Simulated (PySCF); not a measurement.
Isomers of C4H6O2.

All values: CAM-B3LYP/def2-SVPD (PySCF) at GFN2-xTB geometries, gas phase, one conformer each. Core orbitals are frozen in the response; Δα² is half the sum of the squared differences of the principal polarisabilities.

Question: Rank by HOMO energy, highest first.
A. `[CH2:1]=[CH:2][CH2:3][C:4](=[O:5])[OH:6]` with C1–C2–C3–C4 -115°, C2–C3–C4–O5 -75°, C3–C4–O6–H -178°
B. `[CH2:1]=[CH:2][O:3][C:4]([CH3:5])=[O:6]` with C1–C2–O3–C4 180°, C2–O3–C4–C5 180°
C. `[CH2:1]=[CH:2][C:3](=[O:4])[O:5][CH3:6]` with C1–C2–C3–O4 0°, C2–C3–O5–C6 180° (methyl acrylate)

Answer: B (-8.85 eV), A (-9.14 eV), C (-9.69 eV).

Question: Rank by HOMO–LUMO gap, highest first.
A. `[CH3:1][CH2:2][C:3](=[O:4])[CH:5]=[O:6]` with C1–C2–C3–O4 0°, C2–C3–C5–O6 0°
B. `[CH2:1]=[CH:2][CH2:3][C:4](=[O:5])[OH:6]` with C1–C2–C3–C4 -115°, C2–C3–C4–O5 -75°, C3–C4–O6–H -178°
C. beta-butyrolactone, `C1C(=O)O[C@H]1C`
D. `[O:1]=[C:2]([OH:3])[CH:4]1[CH2:5][CH2:6]1` with O1–C2–O3–H 0°, O1–C2–C4–C5 33° (cyclopropanecarboxylic acid)
E. `[CH2:1]=[CH:2][C:3](=[O:4])[O:5][CH3:6]` with C1–C2–C3–O4 0°, C2–C3–O5–C6 180°

Answer: D (10.87 eV), C (10.73 eV), B (9.87 eV), E (9.39 eV), A (7.39 eV).

All values together:

```tsv
SMILES	μ (D)	HOMO (eV)	LUMO (eV)	α (Å³)	Δα (Å³)
O=C(O)C1CC1	1.77	-9.71	1.16	7.83	2.29
C=CCC(=O)O	1.77	-9.14	0.73	8.31	3.08
C=CC(=O)OC	1.65	-9.69	-0.29	8.44	5.06
C=COC(C)=O	1.94	-8.85	0.63	8.58	5.06
C[C@H]1CC(=O)O1	4.68	-9.67	1.06	7.71	2.74
CCC(=O)C=O	1.08	-9.03	-1.64	7.91	2.97
```

Conformers: `[O:1]=[C:2]([OH:3])[CH:4]1[CH2:5][CH2:6]1` with O1–C2–O3–H 0°, O1–C2–C4–C5 33°; `[CH2:1]=[CH:2][CH2:3][C:4](=[O:5])[OH:6]` with C1–C2–C3–C4 -115°, C2–C3–C4–O5 -75°, C3–C4–O6–H -178°; `[CH2:1]=[CH:2][C:3](=[O:4])[O:5][CH3:6]` with C1–C2–C3–O4 0°, C2–C3–O5–C6 180°; `[CH2:1]=[CH:2][O:3][C:4]([CH3:5])=[O:6]` with C1–C2–O3–C4 180°, C2–O3–C4–C5 180°; `[CH3:1][CH2:2][C:3](=[O:4])[CH:5]=[O:6]` with C1–C2–C3–O4 0°, C2–C3–C5–O6 0°.

Cost: 6 timed runs behind this (TDDFT CAM-B3LYP/def2-SVPD; inputs of 12 atoms) needed 22 to 41 s of wall time each (median 24 s), on one thread (processor not recorded).
